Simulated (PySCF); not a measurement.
This PySCF input asks for the NMR shieldings of N-Ethylacetamide (SMILES O=C(NCC)C); the geometry comes from GFN2-xTB.

```python
import basis_set_exchange as bse
import numpy as np
from pyscf import gto, dft
from pyscf.prop import nmr

atoms = """
C    -2.184080   -0.205108    0.236432
C    -1.202214   -0.045521   -0.919636
N     0.154659   -0.332470   -0.513185
C     1.128477    0.607704   -0.471679
C     2.450139    0.081007    0.052649
O     0.956699    1.750766   -0.833449
H    -2.174578   -1.227175    0.611335
H    -1.920018    0.466739    1.049404
H    -3.190855    0.030592   -0.096811
H    -1.201102    0.985289   -1.280129
H    -1.481813   -0.710603   -1.744467
H     0.344606   -1.256300   -0.158614
H     2.333374   -0.271331    1.075300
H     2.795978   -0.744295   -0.565663
H     3.186314    0.878696    0.030943
"""
names = dict.fromkeys(["C", "N", "O", "H"], "pcSseg-1")
basis = {el: gto.basis.parse(bse.get_basis(n, elements=[el], fmt="nwchem")) for el, n in names.items()}
mol = gto.M(atom=atoms, basis=basis, charge=0, verbose=0)
mf = dft.RKS(mol, xc="PBE0")
mf.grids.level = 2
mf.grids.alignment = dft.numint.BLKSIZE   # the property module wants whole blocks of grid points
mf.conv_tol = 1e-9
mf.kernel()

calc = nmr.RKS(mf)   # GIAO
C = mf.mo_coeff
Co = C[:, mf.mo_occ > 0]
resp = mf.gen_response(singlet=True, hermi=2)
def vind(x):   # induced exchange potential for any number of trial vectors
    d = np.einsum("pi,xij,qj->xpq", C, 2 * x.reshape(-1, C.shape[1], Co.shape[1]), Co, optimize=True)
    return np.einsum("xpq,pi,qj->xij", resp(d - d.transpose(0, 2, 1)), C, Co, optimize=True).ravel()
mo1, _ = nmr.rhf.solve_mo1(calc, with_cphf=vind)
sigma = calc.kernel(mo1)
for i, s in enumerate(sigma):   # ppm
    print("%2d %-2s %9.2f" % (i, mol.atom_pure_symbol(i), np.trace(s) / 3))
```

Question: Give the expected output.

Answer: 
```
 0 C     167.78
 1 C     151.30
 2 N     128.90
 3 C      19.05
 4 C     162.57
 5 O     -81.73
 6 H      30.75
 7 H      30.61
 8 H      30.66
 9 H      27.26
10 H      29.05
11 H      27.40
12 H      29.83
13 H      29.80
14 H      29.94
```

These numbers come from an equivalent density-fitted implementation of the same equations, which agrees with the script to about 0.01 ppm for H and up to a few tenths of a ppm for heavy atoms, so last digits may differ.

Question: Turn these shieldings into chemical shifts. Shifts are taken against calculated references (same method and geometry level): TMS for 13C (186.93 ppm), 1H (31.72 ppm); 15N (267.73 ppm) vs NH3; H2O for 17O (336.08 ppm).

Answer: Averaging equivalent atoms: C 3: 167.9; C 1: 35.6; C 4: 24.4; C 0: 19.1; N 2: 138.8; O 5: 417.8; H 11: 4.32; H 9/10: 3.56; H 12/13/14: 1.86; H 6/7/8: 1.04 ppm. Unscaled 17O shifts of doubly bonded oxygen tend to come out too high, by tens of ppm or more. Experimental scales use liquid or dissolved standards, which lie at an offset from isolated NH3 (liquid NH3: subtract about 20 ppm) and H2O (liquid H2O: subtract about 36 ppm).

Size and cost of the density-fitted run: 147 basis functions, about 16 core-seconds.
